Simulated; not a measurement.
The input, for the program:

```yaml
crystal:
  periodic: [false, false, false]
  atoms:
    - {symbol: F, position_ang: [0.000000, 0.531807, 2.589900]}
    - {symbol: Ga, position_ang: [0.000000, -0.245165, 0.995240]}
    - {symbol: Ga, position_ang: [0.000000, 0.081069, -1.694897]}
    - {symbol: H, position_ang: [0.000000, 1.327290, -0.418434]}
basis:
  gaussian: {orbitals: cc-pVDZ}
magnetization: {spin_polarized: false}
correlation: {method: ccsd, electrons: outside_noble_gas}
scf: {omitted_lower_state_checks: [cluster_reference]}
output: {forces: true}
```

```sh
$ dft run in.yaml --threads 1 --pin off --events-out ev --progress --plain --max-ram 2393MiB
```

The program prints:

```
these checks for a lower state are left out or cut short: cluster_reference
823 factors; integrals over basis functions are off by at most 1.0e-3 eV
mean field evaluation 1: about -107386.7214 eV, gradient 3.2e1 eV
mean field evaluation 2: about -107386.7406 eV, gradient 3.2e1 eV
mean field evaluation 4: about -107389.0377 eV, gradient 1.8e0 eV
mean field evaluation 8: about -107389.0709 eV, gradient 1.9e-1 eV
mean field -107389.07152187 eV, -3946.4755875016 hartree, gradient 3.6e-6 eV, S^2 0.000000; 0 other end points of the search recorded, 0 dependent functions left out
29 core orbitals not correlated, not the lowest: weight in the atoms' cores, before any rotation towards them, 0.985 or more for the frozen orbitals, at most 0.039 for the correlated occupied ones
reference -107389.07152187 eV, -3946.4755875016 hartree; 7, 7 occupied and 37, 37 virtual orbitals, 823 factors
second order -8.12175601 eV of doubles, -0.00000000 eV of singles
cycle   1  -8.44150741 eV  change   -3.2e-1 eV  update   1.1e-1
cycle   2  -8.75352010 eV  change   -3.1e-1 eV  update   4.1e-2
cycle   3  -8.86524177 eV  change   -1.1e-1 eV  update   2.5e-2
cycle   4  -8.86096982 eV  change    4.3e-3 eV  update   5.7e-3
cycle   5  -8.85912567 eV  change    1.8e-3 eV  update   2.6e-3
cycle   6  -8.85984289 eV  change   -7.2e-4 eV  update   8.4e-4
cycle   7  -8.85976318 eV  change    8.0e-5 eV  update   4.0e-4
cycle   8  -8.85954542 eV  change    2.2e-4 eV  update   1.6e-4
cycle   9  -8.85956828 eV  change   -2.3e-5 eV  update   7.2e-5
cycle  10  -8.85962661 eV  change   -5.8e-5 eV  update   3.2e-5
cycle  11  -8.85961132 eV  change    1.5e-5 eV  update   1.4e-5
cycle  12  -8.85960954 eV  change    1.8e-6 eV  update   6.4e-6
cycle  13  -8.85960994 eV  change   -3.9e-7 eV  update   2.3e-6
the calculation of the forces begins
mean field evaluation 16: about -107389.0415 eV, gradient 3.9e-1 eV
Total energy: -107397.93113180 eV, -3946.8011721615 hartree
Atom 0 at     0.000000     0.531807     2.589900 Å, force     0.000000     0.194460     0.326809 eV/Å
Atom 1 at     0.000000    -0.245165     0.995240 Å, force    -0.000000    -0.294628     0.033396 eV/Å
Atom 2 at     0.000000     0.081069    -1.694897 Å, force    -0.000000     0.042261    -0.342665 eV/Å
Atom 3 at     0.000000     1.327290    -0.418434 Å, force     0.000000     0.057907    -0.017540 eV/Å
Dipole moment:    -0.000000    -0.150556    -0.493797 e Å
Checks for a lower state left out: cluster_reference
```

Forces (eV/Å):
```
F    0.000  0.194  0.327
Ga   0.000 -0.295  0.033
Ga   0.000  0.042 -0.343
H    0.000  0.058 -0.018
```

Ran on 1 thread of Arm Neoverse V1, shared host: 4.9 s wall, 0.17 GiB peak host memory.
